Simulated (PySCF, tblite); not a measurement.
# SiNH₅: changes of charge

Aim: compute the changes of charge of SiNH₅ (`N[SiH3]`).

Programs: tblite 0.8.0 and PySCF 2.14.0, with routines of our own; each step states its level. All values are computed. Atoms count from 0.

### Step 1. The starting structure

7 atoms, charge 0, multiplicity 1; geometry from: start built from the parent or by distance geometry.

### Step 2. Optimising the geometry with GFN2-xTB

What the job is given:

```
{"job": {"kind": "relax", "xc": "GFN2-xTB", "basis": "xTB"}, "charge": 0, "multiplicity": 1}
N      1.053700    -0.132200     0.016900
Si    -0.685400     0.133900    -0.028400
H      1.691600     0.656800    -0.015600
H      1.412100    -1.053800    -0.013400
H     -1.225400    -0.365500     1.293800
H     -0.988300     1.530000    -0.258300
H     -1.251700    -0.759400    -1.049200
```

The run is started by

```console
OMP_NUM_THREADS=1 python redox_run.py task.json out
```

One launch serves the whole session: the jobs run in the order shown.

The program printed:

```text
step      E/eV     max force
  0    -196.09479    2.171
  1    -196.15888    0.945
  2    -196.17802    0.483
  3    -196.18813    0.295
  4    -196.19137    0.200
  5    -196.19473    0.147
  6    -196.19585    0.138
  7    -196.19911    0.141
  8    -196.20013    0.114
  9    -196.20112    0.096
 10    -196.20221    0.120
 11    -196.20388    0.169
 12    -196.20559    0.166
 13    -196.20699    0.108
 14    -196.20835    0.139
 15    -196.21048    0.193
 16    -196.21336    0.230
 17    -196.21634    0.206
 18    -196.21885    0.193
 19    -196.22071    0.195
 20    -196.22298    0.220
 21    -196.22632    0.230
 22    -196.23112    0.113
 23    -196.23176    0.081
 24    -196.23214    0.058
 25    -196.23257    0.068
 26    -196.23356    0.093
 27    -196.23463    0.100
 28    -196.23532    0.088
 29    -196.23558    0.044
 30    -196.23572    0.043
 31    -196.23589    0.064
 32    -196.23626    0.104
 33    -196.23729    0.186
 34    -196.23842    0.229
 35    -196.24013    0.219
 36    -196.24185    0.119
 37    -196.24264    0.055
 38    -196.24289    0.055
 39    -196.24303    0.055
 40    -196.24324    0.049
 41    -196.24343    0.071
 42    -196.24373    0.064
 43    -196.24390    0.071
 44    -196.24406    0.032
 45    -196.24412    0.017
 46    -196.24414    0.016
 47    -196.24416    0.014
 48    -196.24419    0.016
 49    -196.24422    0.025
 50    -196.24424    0.020
 51    -196.24425    0.009
```

The steps of the relaxation: (not every step is listed)

| step | energy from step 0 (eV) | largest force (eV/Å) |
| --- | --- | --- |
| 0 | 0.0000 | 2.1714 |
| 1 | -0.0641 | 0.9448 |
| 2 | -0.0832 | 0.4827 |
| 3 | -0.0933 | 0.2946 |
| 4 | -0.0966 | 0.1996 |
| 5 | -0.0999 | 0.1475 |
| 6 | -0.1011 | 0.1385 |
| 7 | -0.1043 | 0.1412 |
| 8 | -0.1053 | 0.1145 |
| 11 | -0.1091 | 0.1692 |
| 14 | -0.1136 | 0.1391 |
| 17 | -0.1216 | 0.2056 |
| 20 | -0.1282 | 0.2202 |
| 23 | -0.1370 | 0.0808 |
| 26 | -0.1388 | 0.0932 |
| 29 | -0.1408 | 0.0436 |
| 32 | -0.1415 | 0.1037 |
| 35 | -0.1453 | 0.2191 |
| 38 | -0.1481 | 0.0549 |
| 41 | -0.1486 | 0.0711 |
| 44 | -0.1493 | 0.0315 |
| 46 | -0.1493 | 0.0156 |
| 47 | -0.1494 | 0.0139 |
| 48 | -0.1494 | 0.0163 |
| 49 | -0.1494 | 0.0250 |
| 50 | -0.1495 | 0.0201 |
| 51 | -0.1495 | 0.0091 |

Distances of close pairs at the start and the end, largest changes first:

| bond | before (Å) | after (Å) | change (Å) |
| --- | --- | --- | --- |
| Si1–H4 | 1.513 | 1.472 | -0.041 |
| N0–Si1 | 1.760 | 1.723 | -0.037 |
| N0–H3 | 0.989 | 1.008 | +0.018 |
| Si1–H5 | 1.447 | 1.461 | +0.014 |
| Si1–H6 | 1.470 | 1.461 | -0.009 |
| N0–H2 | 1.015 | 1.007 | -0.008 |

The final coordinates are the input of the step that follows.

### Step 3. Vibrational analysis with GFN2-xTB

What the job is given:

```
{"job": {"kind": "ir", "xc": "GFN2-xTB", "basis": "xTB"}, "charge": 0, "multiplicity": 1}
N      1.028525    -0.076191    -0.193708
Si    -0.677048     0.089742    -0.013602
H      1.630573     0.568516     0.292620
H      1.430213    -0.999636    -0.161413
H     -1.203035    -0.232262     1.322985
H     -0.952163     1.493005    -0.311444
H     -1.250397    -0.833365    -0.989593
```

The program printed:

```text
mode    cm-1     km/mol
  1     227.9     10.99
  2     525.3     94.29
  3     570.0     55.11
  4     579.5    183.22
  5     758.4    235.34
  6     809.4     22.83
  7     812.9    256.68
  8     842.7    265.82
  9     900.3    199.54
 10    1533.6     41.08
 11    2176.9    422.57
 12    2279.9    152.50
 13    2281.5    446.07
 14    3474.2      1.22
 15    3506.1      1.84
ZPE 127.273  H(298)-E 140.971  G(298)-E 62.550 kJ/mol  S 263.03 J/(mol K)
```

Which atoms move in the most intense modes:

| cm⁻¹ | km/mol | atoms |
| --- | --- | --- |
| 580 | 183.2 | H4 42 %, N0 15 %, H6 13 %, H5 11 % |
| 758 | 235.3 | H6 47 %, H5 47 % |
| 813 | 256.7 | H4 34 %, H6 31 %, H5 29 % |
| 843 | 265.8 | H4 24 %, H2 24 %, H3 24 % |
| 900 | 199.5 | N0 49 %, Si1 38 % |
| 2177 | 422.6 | H4 94 % |
| 2280 | 152.5 | H5 53 %, H6 43 % |
| 2282 | 446.1 | H6 53 %, H5 43 % |

### Step 4. Relaxing the molecule at PBE0-D3(BJ)/ma-def2-SVP

The job, as its differences from that of step 3:

```diff
@@ -1,2 +1,2 @@
-{"job": {"kind": "ir", "xc": "GFN2-xTB", "basis": "xTB"}, "charge": 0, "multiplicity": 1}
+{"job": {"xc": "PBE0", "basis": "ma-def2-SVP", "d3": "d3bj", "grid": 1, "kind": "geom"}, "charge": 0, "multiplicity": 1}
 N      1.028525    -0.076191    -0.193708
```

The program printed:

```text
step   0  E = -346.94162571  max force = 0.011061
step   1  E = -346.94361688  max force = 0.002965
step   2  E = -346.94368442  max force = 0.000780
step   3  E = -346.94369854  max force = 0.000376
optimisation converged
```

It took 3.4 s on 1 thread of Arm Neoverse V1, shared host.

The steps of the relaxation:

| step | energy from step 0 (eV) | largest force component (eV/Å) |
| --- | --- | --- |
| 0 | 0.0000 | 0.5688 |
| 1 | -0.0542 | 0.1525 |
| 2 | -0.0560 | 0.0401 |
| 3 | -0.0564 | 0.0193 |

Close pairs (by a distance rule), those that changed most:

| bond | before (Å) | after (Å) | change (Å) |
| --- | --- | --- | --- |
| Si1–H6 | 1.461 | 1.493 | +0.032 |
| Si1–H5 | 1.461 | 1.493 | +0.032 |
| Si1–H4 | 1.472 | 1.501 | +0.029 |
| N0–Si1 | 1.723 | 1.738 | +0.015 |
| N0–H2 | 1.007 | 1.013 | +0.006 |
| N0–H3 | 1.008 | 1.013 | +0.006 |

The final coordinates are the input of the step that follows.

| at the end point | value |
| --- | --- |
| point group (found at 0.08 Å tolerance) | Cs |
| rotational constants (GHz, main isotopes) | 67.879, 12.479, 12.049 |
| dipole moment (D) | 1.20 |

### Step 5. Harmonic vibrations (SiNH₅): PBE0-D3(BJ)/ma-def2-SVP

What the job is given:

```
{"job": {"xc": "PBE0", "basis": "ma-def2-SVP", "d3": "d3bj", "grid": 2, "kind": "hessian"}, "charge": 0, "multiplicity": 1}
N      1.055517    -0.092429    -0.157502
Si    -0.666515     0.088816    -0.011519
H      1.681413     0.577487     0.274322
H      1.476179    -1.013962    -0.184520
H     -1.235557    -0.229979     1.340566
H     -1.001407     1.510654    -0.318345
H     -1.305909    -0.830285    -0.998581
```

The program printed:

```text
coarse grid: 5792 points
cycle   1  E = -346.8767759900  dE = -1.246e-01  |g| = 3.609e-01  |ddm| = 2.251e+00
cycle   2  E = -346.8472719861  dE =  2.950e-02  |g| = 5.077e-01  |ddm| = 7.010e-01
cycle   3  E = -346.9055062901  dE = -5.823e-02  |g| = 2.677e-02  |ddm| = 3.933e-01
cycle   4  E = -346.9057115275  dE = -2.052e-04  |g| = 3.263e-03  |ddm| = 3.997e-02
cycle   5  E = -346.9057144331  dE = -2.906e-06  |g| = 4.291e-04  |ddm| = 6.842e-03
final grid: 49784 points
cycle   6  E = -346.9436761786  dE = -4.349e-06  |g| = 4.882e-03  |ddm| = 1.341e-02
cycle   7  E = -346.9436700707  dE =  6.108e-06  |g| = 7.190e-03  |ddm| = 8.104e-03
cycle   8  E = -346.9436814569  dE = -1.139e-05  |g| = 8.415e-05  |ddm| = 4.950e-03
cycle   9  E = -346.9436814596  dE = -2.602e-09  |g| = 2.922e-05  |ddm| = 2.075e-04
cycle  10  E = -346.9436814598  dE = -2.589e-10  |g| = 5.487e-06  |ddm| = 5.677e-05
cycle  11  E = -346.9436814598  dE = -1.302e-11  |g| = 8.626e-07  |ddm| = 7.604e-06
converged SCF energy = -346.9436814598

mode    cm-1
  1     162.1
  2     365.8
  3     611.7
  4     699.3
  5     837.8
  6     903.4
  7     916.9
  8     972.6
  9     975.0
 10    1550.5
 11    2189.3
 12    2240.5
 13    2246.1
 14    3625.9
 15    3726.2
ZPE 131.727  H(298)-E 145.559  G(298)-E 66.362 kJ/mol  S 265.63 J/(mol K)
```

It took 19 s on 1 thread of Arm Neoverse V1, shared host; peak memory 0.87 GiB.

Zero-point energy 131.73 kJ/mol (xTB gave 127.27).

### Step 6. Single point (SiNH₅): wB97X-D3(BJ)/ma-def2-TZVP

Geometry: PBE0-D3(BJ)/ma-def2-SVP.

The job, as its differences from that of step 5:

```diff
@@ -1,2 +1,2 @@
-{"job": {"xc": "PBE0", "basis": "ma-def2-SVP", "d3": "d3bj", "grid": 2, "kind": "hessian"}, "charge": 0, "multiplicity": 1}
+{"job": {"kind": "sp", "xc": "wB97X", "basis": "ma-def2-TZVP", "d3": "d3bj", "grid": 2}, "charge": 0, "multiplicity": 1}
 N      1.055517    -0.092429    -0.157502
```

The program printed:

```text
coarse grid: 5792 points
cycle   1  E = -347.3280143286  dE = -1.815e-01  |g| = 3.398e-01  |ddm| = 1.722e+00
cycle   2  E = -347.3387542371  dE = -1.074e-02  |g| = 2.949e-01  |ddm| = 3.622e-01
cycle   3  E = -347.3552248978  dE = -1.647e-02  |g| = 3.092e-02  |ddm| = 1.466e-01
cycle   4  E = -347.3555306636  dE = -3.058e-04  |g| = 8.349e-03  |ddm| = 3.131e-02
cycle   5  E = -347.3555511821  dE = -2.052e-05  |g| = 1.505e-03  |ddm| = 8.495e-03
cycle   6  E = -347.3555524145  dE = -1.232e-06  |g| = 3.603e-04  |ddm| = 2.548e-03
final grid: 49784 points
cycle   7  E = -347.3508435220  dE = -1.272e-05  |g| = 1.826e-03  |ddm| = 7.181e-03
cycle   8  E = -347.3508438264  dE = -3.044e-07  |g| = 1.562e-03  |ddm| = 1.695e-03
cycle   9  E = -347.3508442766  dE = -4.502e-07  |g| = 1.744e-04  |ddm| = 7.238e-04
cycle  10  E = -347.3508442904  dE = -1.378e-08  |g| = 5.070e-05  |ddm| = 2.174e-04
cycle  11  E = -347.3508442917  dE = -1.338e-09  |g| = 1.090e-05  |ddm| = 6.742e-05
converged SCF energy = -347.3508442917
```

Wall time 1.4 s (1 thread of Arm Neoverse V1, shared host).

### Step 7. Single point (SiNH₅+ (doublet)): wB97X-D3(BJ)/ma-def2-TZVP

Geometry: PBE0-D3(BJ)/ma-def2-SVP, that of another charge or spin state.

The job, as its differences from that of step 6:

```diff
@@ -1,2 +1,2 @@
-{"job": {"kind": "sp", "xc": "wB97X", "basis": "ma-def2-TZVP", "d3": "d3bj", "grid": 2}, "charge": 0, "multiplicity": 1}
+{"job": {"kind": "sp", "xc": "wB97X", "basis": "ma-def2-TZVP", "d3": "d3bj", "grid": 2}, "charge": 1, "multiplicity": 2}
 N      1.055517    -0.092429    -0.157502
```

The program printed:

```text
final grid: 49784 points
cycle   1  E = -346.9289458046  dE = -1.028e-02  |g| = 3.584e-01  |ddm| = 3.706e-01
cycle   2  E = -346.9311603863  dE = -2.215e-03  |g| = 3.463e-01  |ddm| = 3.126e-01
cycle   3  E = -346.9815750332  dE = -5.041e-02  |g| = 1.510e-02  |ddm| = 1.590e-01
cycle   4  E = -346.9821337556  dE = -5.587e-04  |g| = 9.652e-03  |ddm| = 2.403e-02
cycle   5  E = -346.9823499895  dE = -2.162e-04  |g| = 5.604e-03  |ddm| = 1.435e-02
cycle   6  E = -346.9824900058  dE = -1.400e-04  |g| = 2.585e-03  |ddm| = 1.583e-02
cycle   7  E = -346.9825280202  dE = -3.801e-05  |g| = 7.355e-04  |ddm| = 1.045e-02
cycle   8  E = -346.9825304277  dE = -2.407e-06  |g| = 1.685e-04  |ddm| = 3.030e-03
cycle   9  E = -346.9825304960  dE = -6.832e-08  |g| = 4.359e-05  |ddm| = 4.761e-04
cycle  10  E = -346.9825305003  dE = -4.271e-09  |g| = 1.151e-05  |ddm| = 1.130e-04
converged SCF energy = -346.9825305003
```

Wall time 2.9 s (1 thread of Arm Neoverse V1, shared host).

### Step 8. Geometry optimisation at PBE0-D3(BJ)/ma-def2-SVP

This step treats SiNH₅+ (doublet), labelled `[NH2+][SiH3]` (the label fixes atoms and charge, not where charge and spin sit).

What the job is given:

```
{"job": {"xc": "PBE0", "basis": "ma-def2-SVP", "d3": "d3bj", "grid": 1, "kind": "geom"}, "charge": 1, "multiplicity": 2}
N      0.981335    -0.143244    -0.030692
Si    -0.725153     0.007076    -0.093712
H      1.587364     0.447243     0.528227
H      1.525927    -0.827763    -0.542460
H     -1.130083     0.045062     1.352081
H     -0.943618     1.473482    -0.330090
H     -1.285384    -0.981745    -0.993088
```

The program printed:

```text
step   0  E = -346.59207024  max force = 0.030938
step   1  E = -346.59844130  max force = 0.014491
step   2  E = -346.59940130  max force = 0.008614
step   3  E = -346.59965574  max force = 0.001456
step   4  E = -346.59967357  max force = 0.000393
step   5  E = -346.59967868  max force = 0.000118
optimisation converged
```

Run time: 7.4 s. Hardware: 1 thread of Arm Neoverse V1, shared host.

Along the way:

| step | energy from step 0 (eV) | largest force component (eV/Å) |
| --- | --- | --- |
| 0 | 0.0000 | 1.5909 |
| 1 | -0.1734 | 0.7452 |
| 2 | -0.1995 | 0.4429 |
| 3 | -0.2064 | 0.0749 |
| 4 | -0.2069 | 0.0202 |
| 5 | -0.2070 | 0.0061 |

Close pairs (by a distance rule), those that changed most:

| bond | before (Å) | after (Å) | change (Å) |
| --- | --- | --- | --- |
| N0–Si1 | 1.714 | 1.846 | +0.132 |
| Si1–H6 | 1.449 | 1.476 | +0.026 |
| N0–H3 | 1.013 | 1.030 | +0.016 |
| N0–H2 | 1.014 | 1.030 | +0.016 |
| Si1–H5 | 1.501 | 1.490 | -0.011 |
| Si1–H4 | 1.502 | 1.491 | -0.011 |

The end geometry stands in the next job.

| at the end point | value |
| --- | --- |
| point group (found at 0.08 Å tolerance) | Cs |
| rotational constants (GHz, main isotopes) | 64.437, 11.470, 11.059 |
| ⟨S²⟩ | 0.756 |

### Step 9. Harmonic vibrations (SiNH₅+ (doublet), [NH2+][SiH3]): PBE0-D3(BJ)/ma-def2-SVP

What the job is given:

```
{"job": {"xc": "PBE0", "basis": "ma-def2-SVP", "d3": "d3bj", "grid": 2, "kind": "hessian"}, "charge": 1, "multiplicity": 2}
N      1.015173    -0.120227    -0.001941
Si    -0.820471     0.068673    -0.053699
H      1.622448     0.483738     0.569938
H      1.556390    -0.824477    -0.522999
H     -1.152208    -0.121205     1.387164
H     -0.940463     1.488394    -0.489090
H     -1.279751    -0.971098    -0.994735
```

The program printed:

```text
coarse grid: 5792 points
cycle   1  E = -346.5408766949  dE =  1.159e-01  |g| = 1.570e-01  |ddm| = 1.574e+00
cycle   2  E = -346.5492272524  dE = -8.351e-03  |g| = 1.491e-01  |ddm| = 3.369e-01
cycle   3  E = -346.5605402656  dE = -1.131e-02  |g| = 5.162e-02  |ddm| = 1.536e-01
cycle   4  E = -346.5619342155  dE = -1.394e-03  |g| = 9.639e-03  |ddm| = 5.762e-02
cycle   5  E = -346.5620651602  dE = -1.309e-04  |g| = 4.732e-03  |ddm| = 2.049e-02
cycle   6  E = -346.5620874625  dE = -2.230e-05  |g| = 1.013e-03  |ddm| = 8.588e-03
cycle   7  E = -346.5620890331  dE = -1.571e-06  |g| = 2.328e-04  |ddm| = 2.433e-03
final grid: 49784 points
cycle   8  E = -346.5996660153  dE = -7.722e-06  |g| = 2.506e-03  |ddm| = 8.631e-03
cycle   9  E = -346.5996634842  dE =  2.531e-06  |g| = 3.382e-03  |ddm| = 4.120e-03
cycle  10  E = -346.5996690062  dE = -5.522e-06  |g| = 8.967e-05  |ddm| = 2.462e-03
cycle  11  E = -346.5996690138  dE = -7.545e-09  |g| = 3.560e-05  |ddm| = 1.808e-04
cycle  12  E = -346.5996690150  dE = -1.221e-09  |g| = 8.353e-06  |ddm| = 6.998e-05
cycle  13  E = -346.5996690151  dE = -9.214e-11  |g| = 3.293e-06  |ddm| = 1.858e-05
converged SCF energy = -346.5996690151

mode    cm-1
  1    -115.6
  2     489.8
  3     514.7
  4     588.4
  5     787.5
  6     834.7
  7     843.0
  8     887.0
  9     893.6
 10    1527.5
 11    2228.8
 12    2244.1
 13    2348.0
 14    3454.9
 15    3559.0
ZPE 127.501  H(298)-E 141.754  G(298)-E 59.749 kJ/mol  S 275.04 J/(mol K)
```

Wall time 36 s (1 thread of Arm Neoverse V1, shared host); peak memory 0.93 GiB.

Zero-point energy 127.50 kJ/mol (xTB gave 116.64). The log holds an imaginary mode, so this geometry is no minimum and the value is not that of one.

### Step 10. Relaxing the molecule at PBE0-D3(BJ)/ma-def2-SVP

This step treats SiNH5+ (doublet), labelled `[NH2+][SiH3]` (the label fixes atoms and charge, not where charge and spin sit).

What the job is given:

```
{"job": {"xc": "PBE0", "basis": "ma-def2-SVP", "d3": "d3bj", "grid": 1, "kind": "geom"}, "charge": 1, "multiplicity": 2}
N      1.015299    -0.120100    -0.002084
Si    -0.820843     0.066353    -0.051033
H      1.612328     0.412428     0.656116
H      1.570113    -0.729018    -0.637887
H     -1.180870    -0.052694     1.387746
H     -0.904489     1.474129    -0.551590
H     -1.282090    -0.986855    -0.976136
```

The program printed:

```text
step   0  E = -346.59957809  max force = 0.005690
step   1  E = -346.59555514  max force = 0.042527
step   2  E = -346.59897485  max force = 0.014617
step   3  E = -346.59966441  max force = 0.002102
step   4  E = -346.59968903  max force = 0.000983
step   5  E = -346.59969187  max force = 0.000171
optimisation converged
```

It took 7.5 s on 1 thread of Arm Neoverse V1, shared host.

The steps of the relaxation: (the energy doesn't fall at every step)

| step | energy from step 0 (eV) | largest force component (eV/Å) |
| --- | --- | --- |
| 0 | 0.0000 | 0.2926 |
| 1 | 0.1095 | 2.1868 |
| 2 | 0.0164 | 0.7516 |
| 3 | -0.0023 | 0.1081 |
| 4 | -0.0030 | 0.0505 |
| 5 | -0.0031 | 0.0088 |

Distances of close pairs at the start and the end, largest changes first:

| bond | before (Å) | after (Å) | change (Å) |
| --- | --- | --- | --- |
| N0–H3 | 1.041 | 1.030 | -0.011 |
| N0–H2 | 1.036 | 1.030 | -0.006 |
| Si1–H5 | 1.496 | 1.493 | -0.004 |
| N0–Si1 | 1.846 | 1.846 | -0.001 |
| Si1–H4 | 1.488 | 1.488 | +0.000 |
| Si1–H6 | 1.476 | 1.476 | +0.000 |

The final coordinates are the input of the step that follows.

| at the end point | value |
| --- | --- |
| point group (found at 0.08 Å tolerance) | C1 |
| rotational constants (GHz, main isotopes) | 64.454, 11.476, 11.063 |
| ⟨S²⟩ | 0.756 |

### Step 11. Harmonic vibrations (SiNH5+ (doublet), [NH2+][SiH3]): PBE0-D3(BJ)/ma-def2-SVP

What the job is given:

```
{"job": {"xc": "PBE0", "basis": "ma-def2-SVP", "d3": "d3bj", "grid": 2, "kind": "hessian"}, "charge": 1, "multiplicity": 2}
N      1.012603    -0.131478     0.019214
Si    -0.818232     0.081499    -0.074229
H      1.616664     0.474270     0.592503
H      1.557370    -0.838564    -0.494022
H     -1.187795     0.062818     1.367082
H     -0.884726     1.449944    -0.666382
H     -1.286456    -1.034275    -0.919020
```

The program printed:

```text
coarse grid: 5792 points
cycle   1  E = -346.5409095633  dE =  1.163e-01  |g| = 1.567e-01  |ddm| = 1.574e+00
cycle   2  E = -346.5493304310  dE = -8.421e-03  |g| = 1.483e-01  |ddm| = 3.365e-01
cycle   3  E = -346.5605146738  dE = -1.118e-02  |g| = 5.172e-02  |ddm| = 1.533e-01
cycle   4  E = -346.5619118548  dE = -1.397e-03  |g| = 9.636e-03  |ddm| = 5.751e-02
cycle   5  E = -346.5620427111  dE = -1.309e-04  |g| = 4.747e-03  |ddm| = 2.048e-02
cycle   6  E = -346.5620650862  dE = -2.238e-05  |g| = 1.015e-03  |ddm| = 8.591e-03
cycle   7  E = -346.5620666629  dE = -1.577e-06  |g| = 2.339e-04  |ddm| = 2.433e-03
final grid: 49784 points
cycle   8  E = -346.5996730196  dE = -7.458e-06  |g| = 2.537e-03  |ddm| = 7.998e-03
cycle   9  E = -346.5996703811  dE =  2.638e-06  |g| = 3.440e-03  |ddm| = 4.181e-03
cycle  10  E = -346.5996760970  dE = -5.716e-06  |g| = 8.536e-05  |ddm| = 2.501e-03
cycle  11  E = -346.5996761041  dE = -7.054e-09  |g| = 3.690e-05  |ddm| = 1.778e-04
cycle  12  E = -346.5996761053  dE = -1.213e-09  |g| = 7.965e-06  |ddm| = 6.883e-05
cycle  13  E = -346.5996761053  dE = -7.719e-11  |g| = 2.899e-06  |ddm| = 1.678e-05
converged SCF energy = -346.5996761053

mode    cm-1
  1    -113.6
  2     484.7
  3     517.8
  4     588.7
  5     787.4
  6     834.1
  7     843.1
  8     884.2
  9     895.5
 10    1527.8
 11    2219.7
 12    2252.6
 13    2347.5
 14    3456.3
 15    3559.8
ZPE 127.479  H(298)-E 141.746  G(298)-E 59.710 kJ/mol  S 275.15 J/(mol K)
```

It took 37 s on 1 thread of Arm Neoverse V1, shared host; peak memory 0.93 GiB.

Zero-point energy 127.48 kJ/mol (xTB gave 116.64). The log holds an imaginary mode, so this geometry is no minimum and the value is not that of one.

### Step 12. Single point (SiNH₅): wB97X-D3(BJ)/ma-def2-TZVP

Geometry: PBE0-D3(BJ)/ma-def2-SVP, that of another charge or spin state.

The job, as its differences from that of step 11:

```diff
@@ -1,2 +1,2 @@
-{"job": {"xc": "PBE0", "basis": "ma-def2-SVP", "d3": "d3bj", "grid": 2, "kind": "hessian"}, "charge": 1, "multiplicity": 2}
+{"job": {"kind": "sp", "xc": "wB97X", "basis": "ma-def2-TZVP", "d3": "d3bj", "grid": 2}, "charge": 0, "multiplicity": 1}
 N      1.012603    -0.131478     0.019214
```

The program printed:

```text
coarse grid: 5792 points
cycle   1  E = -347.3041489105  dE = -2.762e-01  |g| = 3.750e-01  |ddm| = 1.699e+00
cycle   2  E = -347.3124857092  dE = -8.337e-03  |g| = 3.645e-01  |ddm| = 3.844e-01
cycle   3  E = -347.3386443513  dE = -2.616e-02  |g| = 2.685e-02  |ddm| = 1.681e-01
cycle   4  E = -347.3389254664  dE = -2.811e-04  |g| = 9.119e-03  |ddm| = 3.269e-02
cycle   5  E = -347.3389483006  dE = -2.283e-05  |g| = 1.701e-03  |ddm| = 8.788e-03
cycle   6  E = -347.3389501346  dE = -1.834e-06  |g| = 3.805e-04  |ddm| = 3.006e-03
final grid: 49784 points
cycle   7  E = -347.3341752588  dE = -1.440e-05  |g| = 1.696e-03  |ddm| = 7.581e-03
cycle   8  E = -347.3341755179  dE = -2.591e-07  |g| = 1.412e-03  |ddm| = 1.528e-03
cycle   9  E = -347.3341758868  dE = -3.689e-07  |g| = 2.045e-04  |ddm| = 6.715e-04
cycle  10  E = -347.3341759008  dE = -1.398e-08  |g| = 5.265e-05  |ddm| = 1.946e-04
cycle  11  E = -347.3341759017  dE = -9.480e-10  |g| = 9.441e-06  |ddm| = 5.513e-05
converged SCF energy = -347.3341759017
```

Run time: 1.4 s. Hardware: 1 thread of Arm Neoverse V1, shared host.

### Step 13. Single point (SiNH5+ (doublet), [NH2+][SiH3]): wB97X-D3(BJ)/ma-def2-TZVP

Geometry: PBE0-D3(BJ)/ma-def2-SVP.

The job, as its differences from that of step 12:

```diff
@@ -1,2 +1,2 @@
-{"job": {"kind": "sp", "xc": "wB97X", "basis": "ma-def2-TZVP", "d3": "d3bj", "grid": 2}, "charge": 0, "multiplicity": 1}
+{"job": {"kind": "sp", "xc": "wB97X", "basis": "ma-def2-TZVP", "d3": "d3bj", "grid": 2}, "charge": 1, "multiplicity": 2}
 N      1.012603    -0.131478     0.019214
```

The program printed:

```text
final grid: 49784 points
cycle   1  E = -346.9390779944  dE = -1.968e-02  |g| = 3.794e-01  |ddm| = 3.999e-01
cycle   2  E = -346.9508997646  dE = -1.182e-02  |g| = 3.340e-01  |ddm| = 3.140e-01
cycle   3  E = -346.9973817054  dE = -4.648e-02  |g| = 1.489e-02  |ddm| = 1.531e-01
cycle   4  E = -346.9979795129  dE = -5.978e-04  |g| = 7.812e-03  |ddm| = 2.445e-02
cycle   5  E = -346.9981629108  dE = -1.834e-04  |g| = 3.904e-03  |ddm| = 1.351e-02
cycle   6  E = -346.9982311667  dE = -6.826e-05  |g| = 1.360e-03  |ddm| = 1.083e-02
cycle   7  E = -346.9982389926  dE = -7.826e-06  |g| = 3.354e-04  |ddm| = 4.303e-03
cycle   8  E = -346.9982393119  dE = -3.192e-07  |g| = 8.109e-05  |ddm| = 1.002e-03
cycle   9  E = -346.9982393272  dE = -1.535e-08  |g| = 2.024e-05  |ddm| = 2.358e-04
cycle  10  E = -346.9982393281  dE = -8.383e-10  |g| = 6.490e-06  |ddm| = 4.629e-05
converged SCF energy = -346.9982393281
```

It took 2.9 s on 1 thread of Arm Neoverse V1, shared host.

(Part 1 of 4 ends here.)
